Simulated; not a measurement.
Consider the hydrogenolysis of a C–Cl bond: `NC(=O)CCl` + H₂ → `CC(N)=O` + HCl.

Calculated with an electronic-structure code (gas phase, PBE0-D4/def2-TZVP geometries, no zero-point term in ΔE). CCSD(T)/CBS adds triple-zeta CCSD(T) − MP2 to the extrapolated MP2 energy (def2 sets, frozen cores). This one scheme is used for every species. Functionals use def2-TZVPP. B3LYP here is the variant with VWN-RPA as its local correlation; programs differ in this. HSE06 is defined as in plane-wave codes. One conformer a species, not always the lowest.

| level | ΔE (kcal/mol) | difference from CCSD(T)/CBS |
| --- | --- | --- |
| LDA (SPW92) | -17.9 | 2.2 |
| revPBE-D4 | -16.6 | 3.5 |
| BLYP-D4 | -17.6 | 2.5 |
| PBE0-D4 | -19.7 | 0.4 |
| B3LYP-D4 | -19.4 | 0.7 |
| r2SCANh-D4 | -19.5 | 0.6 |
| HSE06-D4 | -19.7 | 0.4 |
| ωB97X-V | -19.8 | 0.3 |
| ωB97M-V | -20.0 | 0.1 |
| CAM-B3LYP | -21.8 | -1.7 |
| MP2/def2-SVP | -21.3 | -1.2 |
| CCSD/def2-SVP | -23.2 | -3.1 |
| MP2/def2-TZVPP | -19.7 | 0.4 |
| CCSD/def2-TZVPP | -22.2 | -2.1 |
| CCSD(T)/def2-TZVPP | -20.7 | -0.6 |
| HF/CBS(def2) | -25.4 | -5.3 |
| CCSD(T)/CBS | -20.1 | 0 |

Largest T1 diagnostic among the species: 0.014.

The D4 term adds +1.9 kcal/mol with B3LYP and +1.0 kcal/mol with PBE0; it sums over pairs of atoms, weighted by their polarisabilities, and B3LYP, whose exchange is more repulsive, gets the larger term. From r2SCAN to r2SCAN0 (25 % exact exchange), in def2-TZVPP and without D4, ΔE moves by −1.4 kcal/mol.

CCSD(T)/CBS has its own doubt, a few kJ/mol and more with outer-core shells, so smaller differences from it don't rank the levels.

Wall-clock times of runs on species here (2 to 9 atoms): BLYP-D4/def2-TZVPP single point (4 runs), 0.1 to 3.2 s each; CCSD(T)/def2-SVP single point (4 runs), 0.1 to 7 s each; B97M-V/def2-TZVPP single point (4 runs), 0.15 to 15 s each; PBE0-D4/def2-TZVP vibrational analysis (4 runs), 0.15 s to 3.4 min each. They ran on 2 to 4 threads of Arm Neoverse V1 (where recorded). Some hosts were shared, and the program was a development build.
